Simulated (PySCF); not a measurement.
Below is a simulated gas-phase C 1s photoelectron spectrum of `c1c[cH-]c(c1)F`.

Every computed line was given a Gaussian of 0.5 eV full width at half maximum and an area set by the number of equivalent atoms; the highest printed point is 100. Method: PySCF, delta-SCF UKS SCAN, pcX-2 on the ionised atom, pcseg-1 elsewhere, spin-free X2C.

(binding energy (eV), intensity): (283.2, 0), (283.3, 2), (283.4, 6), (283.5, 16), (283.6, 35), (283.7, 62), (283.8, 88), (283.9, 100), (284.0, 91), (284.1, 66), (284.2, 39), (284.3, 18), (284.4, 7), (284.5, 2), (284.6, 1), (284.7, 0), (284.8, 0), (284.9, 0), (285.0, 0), (285.1, 0), (285.2, 0), (285.3, 1), (285.4, 3), (285.5, 6), (285.6, 12), (285.7, 19), (285.8, 24), (285.9, 25), (286.0, 20), (286.1, 13), (286.2, 7), (286.3, 3), (286.4, 1), (286.5, 0), (286.6, 0)

Problem. Count the maxima, the lines and the sites behind this envelope.

Solution. The curve has 2 maxima (at 283.9 and 285.9 eV). Under it lie 3 lines from 3 inequivalent carbon sites. At this width some lines have no maximum of their own.

Problem. Decompose the envelope and assign each component. Numbering: `[F:1][c:2]1[cH:3][cH:4][cH:5][cH-:6]1`.

Solution. 
```csv
position (eV),relative area,line,atoms,environment
283.89,2,C 1s,C4/C5,aromatic CH carbon
283.92,2,C 1s,C3/C6,aromatic CH carbon
285.86,1,C 1s,C2,aromatic C–F carbon
```

Lowest listed C 1s: C4/C5, bonded to 2 C (aromatic in the SMILES) and H. Highest, 1.97 eV above it: C2, bonded to F and 2 C (aromatic in the SMILES). The widest gap between neighbouring values is 1.94 eV, between 283.92 and 285.86 eV. Summing the Pauling electronegativity differences to the bonded atoms, each weighted by its formal bond order, gives -0.35 for the lowest site and +1.43 for the highest; no listed site has a larger sum than the highest. The values 283.89 and 283.92 eV lie too close for their order to be trusted.

Shake-up satellites, vibrational structure and lifetime widths aren't simulated. The first atom of each set that the bonding makes equivalent was ionised and stands for the set. The species carries charge -1, so core ionisation leaves a neutral species. The basis sets have no added diffuse functions. Isolated species at its PBE0-D3(BJ)/def2-SVP geometry, gas phase. The geometry's basis has no diffuse functions, a weakness for an anion.

The PySCF run behind this (10 atoms in its input) took 25 s on one thread (processor not recorded).
